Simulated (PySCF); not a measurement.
Geometries of 2 isomers of [C5H5O]+ (charge +1), from PySCF 2.14.0, PBE0-D3(BJ)/def2-SVP geometry optimisation, gas phase. One conformer each, no zero-point energy, no frequencies.

**Question.** Which is lower in electronic energy at this level?
A.
```xyz
11
angstrom
C     -0.387    1.124    0.056
C     -1.300    0.064    0.039
C     -0.803   -1.216   -0.031
O      0.497   -1.434   -0.082
C      1.384   -0.459   -0.068
C      0.985    0.855    0.000
H     -0.743    2.156    0.111
H     -2.379    0.224    0.080
H     -1.390   -2.137   -0.052
H      2.413   -0.820   -0.116
H      1.734    1.649    0.011
```
B.
```xyz
11
angstrom
C      2.315    0.153    0.327
C      0.898   -0.097    0.215
C     -0.290   -0.325    0.121
C     -1.715   -0.584    0.007
C     -2.347    0.716    0.041
O     -2.762    1.753    0.072
H      2.523    0.842    1.160
H      2.710    0.588   -0.604
H      2.847   -0.792    0.521
H     -2.150   -1.179    0.839
H     -2.027   -1.070   -0.942
```

**Answer.** A. That is `c1cc[o+]cc1`, 58.8 kcal/mol below the other.

```json
{"SMILES": "c1cc[o+]cc1", "atoms numbered as above": "[cH:1]1[cH:2][cH:3][o+:4][cH:5][cH:6]1", "E (Eh)": "-267.97227", "relative (kcal/mol)": "0.0", "relative (kJ/mol)": "0.0", "dipole about centre of mass (D)": "0.99"}
{"SMILES": "CC#CCC#[O+]", "atoms numbered as above": "[CH3:1][C:2]#[C:3][CH2:4][C:5]#[O+:6]", "E (Eh)": "-267.87855", "relative (kcal/mol)": "58.8", "relative (kJ/mol)": "246.1", "dipole about centre of mass (D)": "2.93"}
```

Of two timed runs behind this (PBE0-D3(BJ)/def2-SVP geometry optimisation; inputs of 11 atoms), the shorter took 22 s of wall time and the longer 75 s, on one thread (processor not recorded).
